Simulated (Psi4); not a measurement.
# B2PLYP/4ZaPa-NR (density fitting, density fitting for correlation, sweep point 3) run of OF2 (oxygen difluoride)

What is the vertical singlet–triplet gap of OF2 (oxygen difluoride) at B2PLYP/4ZaPa-NR (density fitting, density fitting for correlation, sweep point 3)? 

The calculation is run with Psi4 1.11.

## (1) Starting point

OF2: 3 atoms, total charge 0, spin state singlet. As SMILES, `FOF`. Geometry: relaxed at GFN2-xTB.

Bond lengths: F1–O2 1.366 Å, O2–F3 1.366 Å. Angles: F1–O2–F3 106.0°.

## (2) The energy at B2PLYP/4ZaPa-NR (density fitting, density fitting for correlation, sweep point 3)

The input, calc.dat:

```
memory 1.6 GB

molecule molecule1 {
  0 1
  F      0.956190    -0.330530     0.490900
  O      0.000730     0.544900     0.060070
  F     -0.956920    -0.214370    -0.550970
  symmetry c1
}

set {
  basis 4ZaPa-NR
  puream true
  scf_type df
  dft_radial_points 99
  dft_spherical_points 590
  num_frozen_docc 3
}

energy('b2plyp')
```

Run with:

```sh
$ psi4 -i calc.dat -o calc.out -n 1
```

calc.out:

```text
[...]
  Running in c1 symmetry.
[...]
  Nuclear repulsion =   75.433387251189458
[...]
  Multiplicity = 1
[...]
  Nalpha       = 13
  Nbeta        = 13
[...]
    Number of basis functions: 213
[...]
   @DF-RKS iter   1:  -274.35790511973534   -4.48612e-01   1.80232e-03 DIIS/ADIIS
[...]
   @DF-RKS iter   7:  -274.40024720271714   -3.86682e-07   7.71874e-07 DIIS
[...]
    Orbital Energies [Eh]
    ---------------------
    Doubly Occupied:
       1A    -25.453530     2A    -25.453352     3A    -19.963752
       4A     -1.542698     5A     -1.418051     6A     -1.084045
       7A     -0.716887     8A     -0.683789     9A     -0.681926
      10A     -0.582480    11A     -0.554508    12A     -0.539962
      13A     -0.437148
[...]
  @DF-RKS Final Energy:  -274.40024720271714
   => Energetics <=
    Nuclear Repulsion Energy =             75.4333872511894583
    One-Electron Energy =                -531.3510241267769061
    Two-Electron Energy =                 195.5539079180852582
    DFT Exchange-Correlation Energy =     -14.0365182452149249
    Empirical Dispersion Energy =           0.0000000000000000
    VV10 Nonlocal Energy =                  0.0000000000000000
    Total Energy =                       -274.4002472027171393
[...]
 Multipole Moments:
 ------------------------------------------------------------------------------------
     Multipole            Electronic (a.u.)      Nuclear  (a.u.)        Total (a.u.)
 ------------------------------------------------------------------------------------
 L = 1.  Multiply by 2.5417464519 to convert [e a0] to [Debye]
 Dipole X            :         -0.0183649            0.0249991            0.0066342
 Dipole Y            :         -0.3536807            0.4617161            0.1080354
 Dipole Z            :         -0.0000000            0.0000000           -0.0000000
 Magnitude           :                                                    0.1082389
[...]
```

Wall time 19 s (1 thread of Intel Xeon Platinum 8488C (Sapphire Rapids), shared host); peak memory 1.4 GiB.

## (3) The triplet at the same level

The input, calc.dat:

```
memory 1.6 GB

molecule {
  0 3
  F      0.956190    -0.330530     0.490900
  O      0.000730     0.544900     0.060070
  F     -0.956920    -0.214370    -0.550970
  symmetry c1
}

set reference uks
set puream true
set scf_type df
set dft_radial_points 99
set dft_spherical_points 590
set num_frozen_docc 3
set maxiter 100

result, w = energy('b2plyp/4ZaPa-NR', return_wfn=True)
```

Run with:

```sh
$ psi4 -i calc.dat -o calc.out -n 1
```

calc.out:

```text
[...]
  Running in c1 symmetry.
[...]
  Nuclear repulsion =   75.433387251189458
[...]
  Multiplicity = 3
[...]
  Nalpha       = 14
  Nbeta        = 12
[...]
    Number of basis functions: 213
[...]
   @DF-UKS iter   1:  -274.21034345002073   -3.01050e-01   1.86742e-03 DIIS/ADIIS
[...]
   @DF-UKS iter  11:  -274.26595857477912   -2.22524e-07   9.58955e-07 DIIS
[...]
   @S^2 Observed:                2.026354625E+00
[...]
    Orbital Energies [Eh]
    ---------------------
    Alpha Occupied:
       1A    -25.427597     2A    -25.424884     3A    -20.012810
       4A     -1.574738     5A     -1.427917     6A     -1.151756
       7A     -0.749686     8A     -0.746553     9A     -0.744483
      10A     -0.586324    11A     -0.555572    12A     -0.553178
      13A     -0.507040    14A     -0.301691
    Alpha Virtual:
      15A      0.000624    16A      0.053880    17A      0.091676
      18A      0.093233    19A      0.102870    20A      0.166957
      21A      0.177990    22A      0.184072    23A      0.186735
      24A      0.189701    25A      0.250041    26A      0.300212
[...]
  @DF-UKS Final Energy:  -274.26595857477912
   => Energetics <=
    Nuclear Repulsion Energy =             75.4333872511894583
    One-Electron Energy =                -531.3894777887834380
    Two-Electron Energy =                 195.7524120047445990
    DFT Exchange-Correlation Energy =     -14.0622800419297320
    Empirical Dispersion Energy =           0.0000000000000000
    VV10 Nonlocal Energy =                  0.0000000000000000
    Total Energy =                       -274.2659585747791198
[...]
 Multipole Moments:
 ------------------------------------------------------------------------------------
     Multipole            Electronic (a.u.)      Nuclear  (a.u.)        Total (a.u.)
 ------------------------------------------------------------------------------------
 L = 1.  Multiply by 2.5417464519 to convert [e a0] to [Debye]
 Dipole X            :          0.0062529            0.0249991            0.0312520
 Dipole Y            :         -0.0768354            0.4617161            0.3848806
 Dipole Z            :          0.0000000            0.0000000            0.0000000
 Magnitude           :                                                    0.3861474
[...]
```

Run time: 46 s. Hardware: 1 thread of Intel Xeon Platinum 8488C (Sapphire Rapids), shared host; peak memory 1.4 GiB.

## (4) Summary of results

At B2PLYP/4ZaPa-NR (density fitting, density fitting for correlation, sweep point 3), 3 core orbitals frozen:

| quantity | value |
| --- | --- |
| singlet: total energy | -274.66607 Eh |
| singlet: HOMO energy (SCF part's orbitals) | -11.90 eV |
| singlet: LUMO energy (SCF part's orbitals) | 0.14 eV |
| singlet: HOMO–LUMO gap (SCF part's orbitals) | 12.03 eV |
| triplet: total energy | -274.53230 Eh |
| triplet: HOMO energy (SCF part's orbitals) (highest over α and β) | -8.21 eV |
| triplet: LUMO energy (SCF part's orbitals) (lowest over α and β) | -3.36 eV |
| triplet: ⟨S²⟩ | 2.026 |
| vertical energy of the triplet above the singlet | 3.640 eV |

In words: At this shape the triplet lies 3.64 eV (84 kcal/mol) above the singlet.
